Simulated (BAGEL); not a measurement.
**HF/6-31G(d) (density fitting with cc-pvqz-jkfit, spherical functions) run of C4H8S (tetrahydrothiophene)**

Aim: the energy change on altering one bond length of C4H8S (tetrahydrothiophene) at HF/6-31G* (density fitting with cc-pvqz-jkfit, spherical functions), from 2 runs. 

Program for the calculation: BAGEL 1.2.2.

**1. The system as given**

C4H8S: 13 atoms, total charge 0, spin state singlet. As SMILES, `C1CCSC1`. The coordinates come from a PBE0-D4/def2-TZVP relaxation. This is one conformer, not always the lowest.

Bond lengths: C1–C2 1.520 Å, C2–C3 1.520 Å, C3–S4 1.822 Å, C1–C5 1.520 Å, S4–C5 1.822 Å, C1–H6 1.093 Å, C1–H7 1.094 Å, C2–H8 1.094 Å, C2–H9 1.093 Å, C3–H10 1.092 Å, C3–H11 1.090 Å, C5–H12 1.090 Å, C5–H13 1.092 Å. Some angles: C1–C2–C3 106.3°, C2–C1–C5 106.3°, C2–C3–S4 106.0°, C3–S4–C5 94.2°, C1–C5–S4 106.0°, C1–C2–H8 109.6°, C1–C2–H9 112.3°, C3–C2–H8 109.7°, C3–C2–H9 111.2°, C2–C1–H6 112.3°.

**2. A single-point energy at HF/6-31G(d) (density fitting with cc-pvqz-jkfit, spherical functions)**

Input file hf.json:

```json
{ "bagel": [

{
  "title": "molecule",
  "basis": "6-31gs.json",
  "df_basis": "cc-pvqz-jkfit",
  "angstrom": true,
  "geometry": [
    { "atom": "C", "xyz": [   -0.382510,    0.819340,    0.512500 ] },
    { "atom": "C", "xyz": [    0.117980,   -0.573980,    0.858310 ] },
    { "atom": "C", "xyz": [    1.070320,   -0.974870,   -0.256820 ] },
    { "atom": "S", "xyz": [    0.347160,   -0.320760,   -1.796440 ] },
    { "atom": "C", "xyz": [   -0.840130,    0.761430,   -0.936050 ] },
    { "atom": "H", "xyz": [   -1.192440,    1.144460,    1.171070 ] },
    { "atom": "H", "xyz": [    0.436210,    1.538790,    0.611380 ] },
    { "atom": "H", "xyz": [   -0.725900,   -1.270090,    0.889670 ] },
    { "atom": "H", "xyz": [    0.612810,   -0.607020,    1.832710 ] },
    { "atom": "H", "xyz": [    2.059810,   -0.536820,   -0.108390 ] },
    { "atom": "H", "xyz": [    1.181200,   -2.055990,   -0.345530 ] },
    { "atom": "H", "xyz": [   -0.842330,    1.741010,   -1.415000 ] },
    { "atom": "H", "xyz": [   -1.842190,    0.334490,   -1.017400 ] }
  ]
},
{ "title": "hf" },
{ "title": "print", "file": "orbitals.molden", "orbitals": true }

]}
```

The basis set 6-31G* is read from a file made from the Basis Set Exchange's data (not shown).

On the command line:

```bash
BAGEL_NUM_THREADS=1 BAGEL hf.json > hf.out
```

The log of the run:

```text
* using 1 threads per process

  ===============================================================
  ===============================================================

  *** Geometry ***

  { "atom" : "C", "xyz" : [     -0.722839,      1.548328,      0.968485 ] },
  { "atom" : "C", "xyz" : [      0.222950,     -1.084665,      1.621971 ] },
  { "atom" : "C", "xyz" : [      2.022612,     -1.842237,     -0.485319 ] },
  { "atom" : "S", "xyz" : [      0.656037,     -0.606149,     -3.394780 ] },
  { "atom" : "C", "xyz" : [     -1.587616,      1.438894,     -1.768878 ] },
  { "atom" : "H", "xyz" : [     -2.253385,      2.162716,      2.213002 ] },
  { "atom" : "H", "xyz" : [      0.824317,      2.907892,      1.155341 ] },
  { "atom" : "H", "xyz" : [     -1.371752,     -2.400122,      1.681233 ] },
  { "atom" : "H", "xyz" : [      1.158043,     -1.147102,      3.463320 ] },
  { "atom" : "H", "xyz" : [      3.892477,     -1.014443,     -0.204827 ] },
  { "atom" : "H", "xyz" : [      2.232144,     -3.885258,     -0.652957 ] },
  { "atom" : "H", "xyz" : [     -1.591773,      3.290032,     -2.673962 ] },
  { "atom" : "H", "xyz" : [     -3.481235,      0.632094,     -1.922607 ] },

  Number of auxiliary basis functions:      980

  Since a DF basis is specified, we compute 2- and 3-index integrals:
    o Being stored without compression. Storage requirement is 0.064 GB

  Number of basis functions:       90
  Number of electrons      :       48

    * METHOD: MOLECULE                             1.75

  *** RHF ***

  === Nuclear Repulsion ===
   236.5031905783

      * DIIS with orbital gradients will be used.

  === RHF iteration (6-31gs.json) ===
      0       -553.53770016          0.01218555           0.26
      1       -553.62839998          0.00428611           0.24
      2       -553.63919549          0.00183606           0.23
      3       -553.64121768          0.00015769           0.23
      4       -553.64124696          0.00004892           0.23
      5       -553.64124968          0.00001445           0.26
      6       -553.64124992          0.00000337           0.25
      7       -553.64124994          0.00000097           0.23
      8       -553.64124994          0.00000029           0.24
      9       -553.64124994          0.00000012           0.23
     10       -553.64124994          0.00000005           0.23
     11       -553.64124994          0.00000001           0.23
     12       -553.64124994          0.00000000           0.23
    * SCF iteration converged.

    * Permanent dipole moment:
           (    0.166774,    -0.153957,    -0.862611) a.u.

    * METHOD: HF                                   3.60

    * METHOD: PRINT                                0.02

  ===============================================================
```

Run time: 5.7 s. Hardware: 1 thread of Intel Xeon Platinum 8259CL at 2.50GHz (Skylake/Cascade Lake), shared host; peak memory 0.24 GiB.

**3. The distorted shape at the same level**

Input file input.json:

```json
{ "bagel": [

{
  "title": "molecule",
  "basis": "6-31gs.json",
  "df_basis": "cc-pvqz-jkfit",
  "angstrom": true,
  "geometry": [
    { "atom": "C", "xyz": [      -1.569853,       0.293700,       0.334391 ] },
    { "atom": "C", "xyz": [      -1.069363,      -1.099620,       0.680201 ] },
    { "atom": "C", "xyz": [      -0.117023,      -1.500510,      -0.434929 ] },
    { "atom": "S", "xyz": [      -0.840183,      -0.846400,      -1.974549 ] },
    { "atom": "C", "xyz": [      -2.027473,       0.235790,      -1.114159 ] },
    { "atom": "H", "xyz": [      -2.379783,       0.618820,       0.992961 ] },
    { "atom": "H", "xyz": [      -0.751133,       1.013150,       0.433271 ] },
    { "atom": "H", "xyz": [      -1.913243,      -1.795730,       0.711561 ] },
    { "atom": "H", "xyz": [      -0.574533,      -1.132660,       1.654601 ] },
    { "atom": "H", "xyz": [       2.059810,      -0.536820,      -0.108390 ] },
    { "atom": "H", "xyz": [      -0.006143,      -2.581630,      -0.523639 ] },
    { "atom": "H", "xyz": [      -2.029673,       1.215370,      -1.593109 ] },
    { "atom": "H", "xyz": [      -3.029533,      -0.191150,      -1.195509 ] }
  ]
},

{
  "title": "hf"
},

{
  "title": "print",
  "file": "orbitals.molden",
  "orbitals": true
}

]}
```

The basis set 6-31G* is read from a file made from the Basis Set Exchange's data (not shown).

On the command line:

```bash
BAGEL_NUM_THREADS=1 BAGEL input.json > input.out
```

The log of the run:

```text
* using 1 threads per process

  ===============================================================
  ===============================================================

  *** Geometry ***

  { "atom" : "C", "xyz" : [     -2.966592,      0.555013,      0.631907 ] },
  { "atom" : "C", "xyz" : [     -2.020803,     -2.077981,      1.285394 ] },
  { "atom" : "C", "xyz" : [     -0.221141,     -2.835553,     -0.821897 ] },
  { "atom" : "S", "xyz" : [     -1.587716,     -1.599464,     -3.731357 ] },
  { "atom" : "C", "xyz" : [     -3.831369,      0.445579,     -2.105455 ] },
  { "atom" : "H", "xyz" : [     -4.497138,      1.169400,      1.876424 ] },
  { "atom" : "H", "xyz" : [     -1.419436,      1.914576,      0.818764 ] },
  { "atom" : "H", "xyz" : [     -3.615505,     -3.393438,      1.344655 ] },
  { "atom" : "H", "xyz" : [     -1.085710,     -2.140417,      3.126743 ] },
  { "atom" : "H", "xyz" : [      3.892477,     -1.014443,     -0.204827 ] },
  { "atom" : "H", "xyz" : [     -0.011609,     -4.878574,     -0.989534 ] },
  { "atom" : "H", "xyz" : [     -3.835526,      2.296716,     -3.010540 ] },
  { "atom" : "H", "xyz" : [     -5.724988,     -0.361221,     -2.259185 ] },

  Number of auxiliary basis functions:      980

  Since a DF basis is specified, we compute 2- and 3-index integrals:
    o Being stored without compression. Storage requirement is 0.064 GB

  Number of basis functions:       90
  Number of electrons      :       48

    * METHOD: MOLECULE                             1.74

  *** RHF ***

  === Nuclear Repulsion ===
   232.5466606795

      * DIIS with orbital gradients will be used.

  === RHF iteration (6-31gs.json) ===
      0       -553.33551663          0.01177201           0.24
      1       -553.42792662          0.00411901           0.24
      2       -553.43940540          0.00186586           0.24
      3       -553.44208027          0.00040987           0.24
      4       -553.44228291          0.00020228           0.23
      5       -553.44235980          0.00006786           0.23
      6       -553.44237224          0.00002487           0.25
      7       -553.44237361          0.00000913           0.23
      8       -553.44237380          0.00000261           0.23
      9       -553.44237381          0.00000119           0.23
     10       -553.44237381          0.00000050           0.23
     11       -553.44237381          0.00000023           0.23
     12       -553.44237381          0.00000009           0.23
     13       -553.44237381          0.00000004           0.23
     14       -553.44237381          0.00000002           0.25
     15       -553.44237381          0.00000001           0.23
    * SCF iteration converged.

    * Permanent dipole moment:
           (    1.458727,     0.050537,    -0.508562) a.u.

    * METHOD: HF                                   4.29

    * METHOD: PRINT                                0.02

  ===============================================================
```

Wall time 6.3 s (1 thread of Intel Xeon Platinum 8259CL at 2.50GHz (Skylake/Cascade Lake), shared host); peak memory 0.24 GiB.

**4. Summary of results**

At HF/6-31G* (density fitting with cc-pvqz-jkfit, spherical functions):

```
                                                          quantity          value
                                         first shape: total energy  -553.64125 Eh
                                        first shape: dipole moment         2.27 D
                                          first shape: HOMO energy       -8.90 eV
                                          first shape: LUMO energy        5.33 eV
                                        first shape: HOMO–LUMO gap       14.23 eV
                                     distorted shape: total energy  -553.44237 Eh
                                    distorted shape: dipole moment         3.93 D
                                      distorted shape: HOMO energy       -7.69 eV
                                      distorted shape: LUMO energy        1.02 eV
                                    distorted shape: HOMO–LUMO gap        8.71 eV
energy change with the C3–H10 bond stretched from 1.092 to 2.403 Å       5.412 eV
```

In words: One bond (distorted shape) is far stretched, which a spin-restricted single reference describes badly; a broken-symmetry solution may lie lower. With the C3–H10 bond stretched from 1.092 to 2.403 Å the energy rises by 5.41 eV (125 kcal/mol). The first shape isn't relaxed at this level, so the change isn't measured from a minimum. A restricted reference can't describe the breaking bond well at this length.
